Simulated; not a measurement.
# CH5Al: a reaction over two bond lengths

How does the energy of CH5Al change over two coordinates at once? A grid of runs gives the map.

Program: an electronic-structure code. Level of theory: RKS r2SCAN-D4/def2-TZVP. These are calculated values, not measurements.

**1. Reference run: CH5Al, relaxed**

Contents of input.yaml:

```yaml
crystal:
  periodic: [false, false, false]
  atoms:
    - { symbol: Al, position_ang: [-0.916507, 0.288424, -0.634415] }
    - { symbol: H, position_ang: [-0.975058, -0.653826, 1.129609] }
    - { symbol: C, position_ang: [0.866463, -0.14555, -0.129171] }
    - { symbol: H, position_ang: [-0.072699, -0.31419, 0.894476] }
    - { symbol: H, position_ang: [-1.78929, 1.614323, -0.864411] }
    - { symbol: H, position_ang: [1.094365, -1.232602, -0.097989] }
    - { symbol: H, position_ang: [1.792825, 0.443521, -0.298099] }
basis:
  gaussian: { orbitals: def2-TZVP }
hamiltonian:
  xc: r2scan
  dispersion: d4
output:
  forces: true
relax:
  f_tol: 0.02
  max_steps: 120
  constraints: [{ distance: [1, 3] }, { distance: [0, 1] }, { distance: [2, 3] }]
  escape_saddle: false
```

Started as:

```bash
> dft run input.yaml --threads 1 --pin off --max-ram 2560MiB --backend cpu --events-out ev --progress --plain --runs-dir out
```

Output:

```text
Warning: RAYON_NUM_THREADS=1 ignored (pool sized by the plan → 1); use --threads N
The last accepted step is kept in <dir> (removed where the run ends without a failure and the disk answers)
Engine: dft, x86_64-unknown-linux-gnu
Functional definition: r2SCAN
  parameter k0 = 0.174
  parameter k1 = 0.065
  parameter a1 = 4.9479
  exchange = r2scan_x(k0 = k0, k1 = k1, a1 = a1)
  correlation = r2scan_c
659 factors; their error is unknown
mean field evaluation 1: about -7698.6885 eV, gradient 6.7e1 eV
mean field evaluation 2: about -7649.6606 eV, gradient 1.1e2 eV
mean field evaluation 4: about -7710.0138 eV, gradient 1.4e1 eV
mean field evaluation 8: about -7710.9730 eV, gradient 8.1e-2 eV
mean field evaluation 16: about -7710.9602 eV, gradient 2.3e-5 eV
mean field -7710.96024699 eV, -283.3725624003 hartree, gradient 2.4e-5 eV, S^2 0.000000; 0 other end points of the search recorded, 0 dependent functions left out
the calculation of the forces begins
reference -7710.96025888 eV, -283.3725628373 hartree; 12, 12 occupied and 86, 86 virtual orbitals, 659 factors
relax step   1: F+E_penalty+E_count = -7710.98209574 eV  Δ(F+E_penalty+E_count) = +0.000e0 eV  max|allowed force component| = 5.299e-1 eV/Å  Δτ_max = 0.0000 Å  (28 SCF iters, accepted)
  distance H 1 - H 3 held at 0.992417 Å   reaction = -1.7184e0 eV/Å
  distance Al 0 - H 1 held at 2.000761 Å   reaction = +1.4010e0 eV/Å
  distance C 2 - H 3 held at 1.399399 Å   reaction = -4.4562e-1 eV/Å
these checks for a lower state are left out or cut short: starts, cluster_reference, orbital_swaps, neighbouring_geometries, increment
659 factors; their error is unknown
mean field -7710.97628854 eV, -283.3731519164 hartree, gradient 2.5e-5 eV, S^2 0.000000; 0 other end points of the search recorded, 0 dependent functions left out
the calculation of the forces begins
reference -7710.97630043 eV, -283.3731523533 hartree; 12, 12 occupied and 86, 86 virtual orbitals, 659 factors
relax step   2: F+E_penalty+E_count = -7710.99812970 eV  Δ(F+E_penalty+E_count) = -1.603e-2 eV  max|allowed force component| = 1.888e-1 eV/Å  Δτ_max = 0.0181 Å  (31 SCF iters, accepted)
  distance H 1 - H 3 held at 0.992417 Å   reaction = -1.7175e0 eV/Å
  distance Al 0 - H 1 held at 2.000761 Å   reaction = +1.4030e0 eV/Å
  distance C 2 - H 3 held at 1.399399 Å   reaction = -3.4249e-1 eV/Å
these checks for a lower state are left out or cut short: starts, cluster_reference, orbital_swaps, neighbouring_geometries, increment
659 factors; their error is unknown
mean field -7710.97921141 eV, -283.3732593300 hartree, gradient 2.5e-5 eV, S^2 0.000000; 0 other end points of the search recorded, 0 dependent functions left out
the calculation of the forces begins
reference -7710.97922329 eV, -283.3732597665 hartree; 12, 12 occupied and 86, 86 virtual orbitals, 659 factors
relax step   3: F+E_penalty+E_count = -7711.00106321 eV  Δ(F+E_penalty+E_count) = -2.934e-3 eV  max|allowed force component| = 6.013e-2 eV/Å  Δτ_max = 0.0163 Å  (32 SCF iters, accepted)
  distance H 1 - H 3 held at 0.992417 Å   reaction = -1.6746e0 eV/Å
  distance Al 0 - H 1 held at 2.000761 Å   reaction = +1.3814e0 eV/Å
  distance C 2 - H 3 held at 1.399399 Å   reaction = -3.0556e-1 eV/Å
these checks for a lower state are left out or cut short: starts, cluster_reference, orbital_swaps, neighbouring_geometries, increment
659 factors; their error is unknown
mean field evaluation 32: about -7710.9922 eV, gradient 3.3e-1 eV
mean field -7710.97969913 eV, -283.3732772534 hartree, gradient 2.5e-5 eV, S^2 0.000000; 0 other end points of the search recorded, 0 dependent functions left out
the calculation of the forces begins
reference -7710.97971102 eV, -283.3732776901 hartree; 12, 12 occupied and 86, 86 virtual orbitals, 659 factors
relax step   4: F+E_penalty+E_count = -7711.00154841 eV  Δ(F+E_penalty+E_count) = -4.852e-4 eV  max|allowed force component| = 1.124e-2 eV/Å  Δτ_max = 0.0072 Å  (32 SCF iters, accepted)
  distance H 1 - H 3 held at 0.992417 Å   reaction = -1.6891e0 eV/Å
  distance Al 0 - H 1 held at 2.000761 Å   reaction = +1.3794e0 eV/Å
  distance C 2 - H 3 held at 1.399399 Å   reaction = -3.3648e-1 eV/Å
659 factors; their error is unknown
mean field -7710.97969913 eV, -283.3732772534 hartree, gradient 4.5e-5 eV, S^2 0.000000; 1 other end points of the search recorded, 0 dependent functions left out
the calculation of the forces begins
reference -7710.97971102 eV, -283.3732776900 hartree; 12, 12 occupied and 86, 86 virtual orbitals, 659 factors
Total energy: -7711.00156029 eV, -283.3740806361 hartree
Atom 0 at    -0.898857     0.301992    -0.616869 Å, force    -0.037846    -0.661011     1.212611 eV/Å
Atom 1 at    -0.970058    -0.661746     1.135040 Å, force    -1.481624     0.069043    -0.786760 eV/Å
Atom 2 at     0.860596    -0.146020    -0.138355 Å, force     0.219345     0.035635    -0.246676 eV/Å
Atom 3 at    -0.074733    -0.311129     0.889368 Å, force     1.292525     0.555360    -0.171016 eV/Å
Atom 4 at    -1.776391     1.598272    -0.872747 Å, force    -0.005639    -0.000683    -0.000682 eV/Å
Atom 5 at     1.086626    -1.214998    -0.103654 Å, force     0.003271    -0.008309    -0.001167 eV/Å
Atom 6 at     1.772916     0.433729    -0.292783 Å, force     0.009968     0.009965    -0.006309 eV/Å
Dipole moment:    -0.038229     0.053999    -0.232452 e Å
```

It took 15 s on 1 thread of Intel Xeon Platinum 8259CL at 2.50GHz (Skylake/Cascade Lake), shared host; peak memory 0.17 GiB.

Step by step:

| step | energy from step 1 (eV) | largest force component (eV/Å) |
| --- | --- | --- |
| 1 | 0.0000 | 0.5299 |
| 2 | -0.0160 | 0.1888 |
| 3 | -0.0190 | 0.0601 |
| 4 | -0.0195 | 0.0112 |

Distances of close pairs at the start and the end, largest changes first:

| bond | before (Å) | after (Å) | change (Å) |
| --- | --- | --- | --- |
| Al1–C3 | 1.903 | 1.878 | -0.026 |
| Al1–H4 | 1.847 | 1.823 | -0.024 |
| C3–H7 | 1.111 | 1.092 | -0.019 |
| C3–H6 | 1.111 | 1.093 | -0.018 |
| Al1–H5 | 1.604 | 1.586 | -0.018 |

**2. Setting up the map**

The axes are (1) distance H2–H4 (bond that forms): 9 values from 0.666 to 1.866 Å; (2) distance C3–H4 (bond that breaks): 9 values from 0.963 to 2.163 Å.

Relaxed at each point: all other coordinates. Energies count from a guessed transition structure relaxed with its forming and breaking bonds held. Points are written as (first, second).

Below, 3 of the grid's runs; all are launched alike.

**3. The run at (1.866 Å, 1.052 Å)**

Contents of input.yaml:

```yaml
crystal:
  periodic: [false, false, false]
  atoms:
    - { symbol: Al, position_ang: [-0.947196, 0.428577, -0.206059] }
    - { symbol: H, position_ang: [-1.345198, -0.180461, 1.191112] }
    - { symbol: C, position_ang: [0.83521, -0.26576, -0.034396] }
    - { symbol: H, position_ang: [0.44984, -0.590903, 0.8889] }
    - { symbol: H, position_ang: [-1.821583, 1.2847, -1.216836] }
    - { symbol: H, position_ang: [1.146095, -1.090272, -0.677863] }
    - { symbol: H, position_ang: [1.682933, 0.41422, 0.055143] }
basis:
  gaussian: { orbitals: def2-TZVP }
hamiltonian:
  xc: r2scan
  dispersion: d4
output:
  forces: true
relax:
  f_tol: 0.02
  max_steps: 50
  escape_saddle: false
  constraints: [{ distance: [1, 3] }, { distance: [2, 3] }]
scf:
  lower_state_search: "off"
```

Started as:

```bash
> dft run input.yaml --threads 1 --pin off --max-ram 2560MiB --backend cpu --events-out ev --progress --plain --runs-dir out
```

Output:

```text
Warning: RAYON_NUM_THREADS=1 ignored (pool sized by the plan → 1); use --threads N
[... 8 set-up lines as earlier in the session ...]
these checks for a lower state are left out or cut short: stability, starts, cluster_reference, orbital_swaps, neighbouring_geometries, increment
659 factors; their error is unknown
mean field evaluation 1: about -7704.7018 eV, gradient 6.1e1 eV
mean field evaluation 2: about -7693.4110 eV, gradient 7.8e1 eV
mean field evaluation 4: about -7713.3096 eV, gradient 1.6e0 eV
mean field evaluation 8: about -7713.3085 eV, gradient 3.7e-2 eV
mean field evaluation 16: about -7713.3085 eV, gradient 2.3e-5 eV
mean field -7713.30848284 eV, -283.4588584760 hartree, gradient 6.2e-6 eV, S^2 0.000000; 0 other end points of the search recorded, 0 dependent functions left out
the calculation of the forces begins
reference -7713.30849519 eV, -283.4588589301 hartree; 12, 12 occupied and 86, 86 virtual orbitals, 659 factors
relax step   1: F+E_penalty+E_count = -7713.32681918 eV  Δ(F+E_penalty+E_count) = +0.000e0 eV  max|allowed force component| = 1.736e-1 eV/Å  Δτ_max = 0.0000 Å  (15 SCF iters, accepted)
  distance H 1 - H 3 held at 1.866000 Å   reaction = -1.4290e0 eV/Å
  distance C 2 - H 3 held at 1.052000 Å   reaction = -2.0633e0 eV/Å
these checks for a lower state are left out or cut short: stability, starts, cluster_reference, orbital_swaps, neighbouring_geometries, increment
659 factors; their error is unknown
mean field -7713.31505078 eV, -283.4590998433 hartree, gradient 3.3e-6 eV, S^2 0.000000; 0 other end points of the search recorded, 0 dependent functions left out
the calculation of the forces begins
reference -7713.31506314 eV, -283.4591002975 hartree; 12, 12 occupied and 86, 86 virtual orbitals, 659 factors
relax step   2: F+E_penalty+E_count = -7713.33339830 eV  Δ(F+E_penalty+E_count) = -6.579e-3 eV  max|allowed force component| = 6.749e-2 eV/Å  Δτ_max = 0.0155 Å  (19 SCF iters, accepted)
  distance H 1 - H 3 held at 1.866000 Å   reaction = -1.3754e0 eV/Å
  distance C 2 - H 3 held at 1.052000 Å   reaction = -1.9824e0 eV/Å
these checks for a lower state are left out or cut short: stability, starts, cluster_reference, orbital_swaps, neighbouring_geometries, increment
659 factors; their error is unknown
mean field evaluation 32: about -7713.3160 eV, gradient 3.3e-6 eV
mean field -7713.31597997 eV, -283.4591339907 hartree, gradient 3.3e-6 eV, S^2 0.000000; 0 other end points of the search recorded, 0 dependent functions left out
the calculation of the forces begins
reference -7713.31599233 eV, -283.4591344449 hartree; 12, 12 occupied and 86, 86 virtual orbitals, 659 factors
relax step   3: F+E_penalty+E_count = -7713.33432827 eV  Δ(F+E_penalty+E_count) = -9.300e-4 eV  max|allowed force component| = 1.424e-2 eV/Å  Δτ_max = 0.0117 Å  (19 SCF iters, accepted)
  distance H 1 - H 3 held at 1.866000 Å   reaction = -1.3442e0 eV/Å
  distance C 2 - H 3 held at 1.052000 Å   reaction = -1.9392e0 eV/Å
Total energy: -7713.33434063 eV, -283.4598087324 hartree
Atom 0 at    -0.954245     0.436100    -0.207999 Å, force     0.014241    -0.003516     0.000650 eV/Å
Atom 1 at    -1.328471    -0.179268     1.194693 Å, force    -1.286694     0.305892     0.219634 eV/Å
Atom 2 at     0.831176    -0.258314    -0.047815 Å, force     0.678185     0.616901    -1.703161 eV/Å
Atom 3 at     0.462449    -0.596431     0.877615 Å, force     0.614701    -0.926109     1.483907 eV/Å
Atom 4 at    -1.827410     1.282804    -1.225428 Å, force    -0.004573    -0.000206     0.000824 eV/Å
Atom 5 at     1.136662    -1.099495    -0.672776 Å, force    -0.003580     0.010347    -0.000551 eV/Å
Atom 6 at     1.679940     0.414705     0.081710 Å, force    -0.012282    -0.003309    -0.001303 eV/Å
Dipole moment:     0.060752     0.039421    -0.117525 e Å
Checks for a lower state left out: stability, starts, cluster_reference, orbital_swaps, neighbouring_geometries, increment
```

Wall time 6 s (1 thread of Intel Xeon Platinum 8259CL at 2.50GHz (Skylake/Cascade Lake), shared host); peak memory 0.13 GiB.

Energy on the map's scale: −225 kJ/mol.

**4. Point (0.878 Å, 0.963 Å)**

Contents of input.yaml:

```yaml
crystal:
  periodic: [false, false, false]
  atoms:
    - { symbol: Al, position_ang: [-1.009094, 0.474216, -0.299479] }
    - { symbol: H, position_ang: [-0.657138, -0.373584, 1.042008] }
    - { symbol: C, position_ang: [0.772022, -0.23401, 0.034058] }
    - { symbol: H, position_ang: [0.179127, -0.395802, 0.775454] }
    - { symbol: H, position_ang: [-1.963036, 1.403008, -1.174183] }
    - { symbol: H, position_ang: [0.960346, -1.175038, -0.496465] }
    - { symbol: H, position_ang: [1.717873, 0.301307, 0.118607] }
basis:
  gaussian: { orbitals: def2-TZVP }
hamiltonian:
  xc: r2scan
  dispersion: d4
output:
  forces: true
relax:
  f_tol: 0.02
  max_steps: 50
  escape_saddle: false
  constraints: [{ distance: [1, 3] }, { distance: [2, 3] }]
scf:
  lower_state_search: "off"
```

Started as:

```bash
> dft run input.yaml --threads 1 --pin off --max-ram 2560MiB --backend cpu --events-out ev --progress --plain --runs-dir out
```

Output:

```text
Warning: RAYON_NUM_THREADS=1 ignored (pool sized by the plan → 1); use --threads N
[... 8 set-up lines as earlier in the session ...]
these checks for a lower state are left out or cut short: stability, starts, cluster_reference, orbital_swaps, neighbouring_geometries, increment
659 factors; their error is unknown
mean field evaluation 1: about -7696.5402 eV, gradient 7.2e1 eV
mean field evaluation 2: about -7645.6850 eV, gradient 1.2e2 eV
mean field evaluation 4: about -7708.9990 eV, gradient 1.0e1 eV
mean field evaluation 8: about -7709.5046 eV, gradient 2.2e-1 eV
mean field evaluation 16: about -7709.4893 eV, gradient 1.2e-4 eV
mean field -7709.48934857 eV, -283.3185078804 hartree, gradient 3.7e-6 eV, S^2 0.000000; 0 other end points of the search recorded, 0 dependent functions left out
the calculation of the forces begins
reference -7709.48936039 eV, -283.3185083149 hartree; 12, 12 occupied and 86, 86 virtual orbitals, 659 factors
relax step   1: F+E_penalty+E_count = -7709.50753120 eV  Δ(F+E_penalty+E_count) = +0.000e0 eV  max|allowed force component| = 3.275e-1 eV/Å  Δτ_max = 0.0000 Å  (17 SCF iters, accepted)
  distance H 1 - H 3 held at 0.878000 Å   reaction = -7.7735e0 eV/Å
  distance C 2 - H 3 held at 0.963000 Å   reaction = -9.8774e0 eV/Å
these checks for a lower state are left out or cut short: stability, starts, cluster_reference, orbital_swaps, neighbouring_geometries, increment
659 factors; their error is unknown
mean field -7709.50856652 eV, -283.3192141269 hartree, gradient 3.3e-6 eV, S^2 0.000000; 0 other end points of the search recorded, 0 dependent functions left out
the calculation of the forces begins
reference -7709.50857832 eV, -283.3192145608 hartree; 12, 12 occupied and 86, 86 virtual orbitals, 659 factors
relax step   2: F+E_penalty+E_count = -7709.52674887 eV  Δ(F+E_penalty+E_count) = -1.922e-2 eV  max|allowed force component| = 1.705e-1 eV/Å  Δτ_max = 0.0245 Å  (21 SCF iters, accepted)
  distance H 1 - H 3 held at 0.878000 Å   reaction = -7.6220e0 eV/Å
  distance C 2 - H 3 held at 0.963000 Å   reaction = -9.7791e0 eV/Å
these checks for a lower state are left out or cut short: stability, starts, cluster_reference, orbital_swaps, neighbouring_geometries, increment
659 factors; their error is unknown
mean field evaluation 32: about -7709.5147 eV, gradient 8.3e-5 eV
mean field -7709.51468401 eV, -283.3194389405 hartree, gradient 3.1e-6 eV, S^2 0.000000; 0 other end points of the search recorded, 0 dependent functions left out
the calculation of the forces begins
reference -7709.51469580 eV, -283.3194393739 hartree; 12, 12 occupied and 86, 86 virtual orbitals, 659 factors
relax step   3: F+E_penalty+E_count = -7709.53287068 eV  Δ(F+E_penalty+E_count) = -6.122e-3 eV  max|allowed force component| = 6.667e-2 eV/Å  Δτ_max = 0.0276 Å  (21 SCF iters, accepted)
  distance H 1 - H 3 held at 0.878000 Å   reaction = -7.4230e0 eV/Å
  distance C 2 - H 3 held at 0.963000 Å   reaction = -9.6149e0 eV/Å
these checks for a lower state are left out or cut short: stability, starts, cluster_reference, orbital_swaps, neighbouring_geometries, increment
659 factors; their error is unknown
mean field -7709.51554841 eV, -283.3194707068 hartree, gradient 3.2e-6 eV, S^2 0.000000; 0 other end points of the search recorded, 0 dependent functions left out
the calculation of the forces begins
reference -7709.51556020 eV, -283.3194711402 hartree; 12, 12 occupied and 86, 86 virtual orbitals, 659 factors
relax step   4: F+E_penalty+E_count = -7709.53373517 eV  Δ(F+E_penalty+E_count) = -8.645e-4 eV  max|allowed force component| = 4.291e-2 eV/Å  Δτ_max = 0.0146 Å  (21 SCF iters, accepted)
  distance H 1 - H 3 held at 0.878000 Å   reaction = -7.3863e0 eV/Å
  distance C 2 - H 3 held at 0.963000 Å   reaction = -9.5687e0 eV/Å
these checks for a lower state are left out or cut short: stability, starts, cluster_reference, orbital_swaps, neighbouring_geometries, increment
659 factors; their error is unknown
mean field -7709.51615657 eV, -283.3194930561 hartree, gradient 3.3e-6 eV, S^2 0.000000; 0 other end points of the search recorded, 0 dependent functions left out
the calculation of the forces begins
reference -7709.51616836 eV, -283.3194934896 hartree; 12, 12 occupied and 86, 86 virtual orbitals, 659 factors
relax step   5: F+E_penalty+E_count = -7709.53434970 eV  Δ(F+E_penalty+E_count) = -6.145e-4 eV  max|allowed force component| = 7.085e-2 eV/Å  Δτ_max = 0.0151 Å  (21 SCF iters, accepted)
  distance H 1 - H 3 held at 0.878000 Å   reaction = -7.3847e0 eV/Å
  distance C 2 - H 3 held at 0.963000 Å   reaction = -9.5625e0 eV/Å
these checks for a lower state are left out or cut short: stability, starts, cluster_reference, orbital_swaps, neighbouring_geometries, increment
659 factors; their error is unknown
mean field -7709.51678826 eV, -283.3195162704 hartree, gradient 3.3e-6 eV, S^2 0.000000; 0 other end points of the search recorded, 0 dependent functions left out
the calculation of the forces begins
reference -7709.51680006 eV, -283.3195167040 hartree; 12, 12 occupied and 86, 86 virtual orbitals, 659 factors
relax step   6: F+E_penalty+E_count = -7709.53498298 eV  Δ(F+E_penalty+E_count) = -6.333e-4 eV  max|allowed force component| = 5.554e-2 eV/Å  Δτ_max = 0.0120 Å  (21 SCF iters, accepted)
  distance H 1 - H 3 held at 0.878000 Å   reaction = -7.3720e0 eV/Å
  distance C 2 - H 3 held at 0.963000 Å   reaction = -9.5652e0 eV/Å
these checks for a lower state are left out or cut short: stability, starts, cluster_reference, orbital_swaps, neighbouring_geometries, increment
659 factors; their error is unknown
mean field -7709.51728215 eV, -283.3195344204 hartree, gradient 3.4e-6 eV, S^2 0.000000; 0 other end points of the search recorded, 0 dependent functions left out
the calculation of the forces begins
reference -7709.51729395 eV, -283.3195348541 hartree; 12, 12 occupied and 86, 86 virtual orbitals, 659 factors
relax step   7: F+E_penalty+E_count = -7709.53547881 eV  Δ(F+E_penalty+E_count) = -4.958e-4 eV  max|allowed force component| = 1.983e-2 eV/Å  Δτ_max = 0.0193 Å  (21 SCF iters, accepted)
  distance H 1 - H 3 held at 0.878000 Å   reaction = -7.3563e0 eV/Å
  distance C 2 - H 3 held at 0.963000 Å   reaction = -9.6019e0 eV/Å
Total energy: -7709.53549061 eV, -283.3202035692 hartree
Atom 0 at    -1.050329     0.429440    -0.309088 Å, force     0.010609     0.004748     0.000847 eV/Å
Atom 1 at    -0.636127    -0.435732     1.033283 Å, force    -6.985686    -0.625110     2.261472 eV/Å
Atom 2 at     0.779399    -0.193317     0.017497 Å, force     5.800693     1.698107    -7.459351 eV/Å
Atom 3 at     0.196784    -0.362512     0.765362 Å, force     1.151809    -1.062644     5.202312 eV/Å
Atom 4 at    -1.937503     1.434508    -1.177203 Å, force    -0.000958    -0.001306     0.001573 eV/Å
Atom 5 at     0.905132    -1.182244    -0.443755 Å, force     0.008909    -0.019832    -0.005915 eV/Å
Atom 6 at     1.742744     0.309953     0.113904 Å, force     0.014625     0.006038    -0.000938 eV/Å
Dipole moment:     0.028233     0.063948    -0.154126 e Å
Checks for a lower state left out: stability, starts, cluster_reference, orbital_swaps, neighbouring_geometries, increment
```

It took 14 s on 1 thread of Intel Xeon Platinum 8259CL at 2.50GHz (Skylake/Cascade Lake), shared host; peak memory 0.13 GiB.

Along the way:

| step | energy from step 1 (eV) | largest force component (eV/Å) |
| --- | --- | --- |
| 1 | 0.0000 | 0.3275 |
| 2 | -0.0192 | 0.1705 |
| 3 | -0.0253 | 0.0667 |
| 4 | -0.0262 | 0.0429 |
| 5 | -0.0268 | 0.0709 |
| 6 | -0.0275 | 0.0555 |
| 7 | -0.0279 | 0.0198 |

Close pairs (by a distance rule), those that changed most:

| bond | before (Å) | after (Å) | change (Å) |
| --- | --- | --- | --- |
| Al1–H2 | 1.625 | 1.650 | +0.024 |
| Al1–C3 | 1.946 | 1.960 | +0.015 |
| Al1–H5 | 1.593 | 1.597 | +0.004 |
| Al1–H4 | 1.823 | 1.827 | +0.003 |
| C3–H6 | 1.097 | 1.098 | +0.002 |
| C3–H7 | 1.090 | 1.091 | +0.001 |
| C3–H4 | 0.963 | 0.963 | +0.000 |

On the map this point reads 141 kJ/mol.

(Continued in part 2 of 2.)
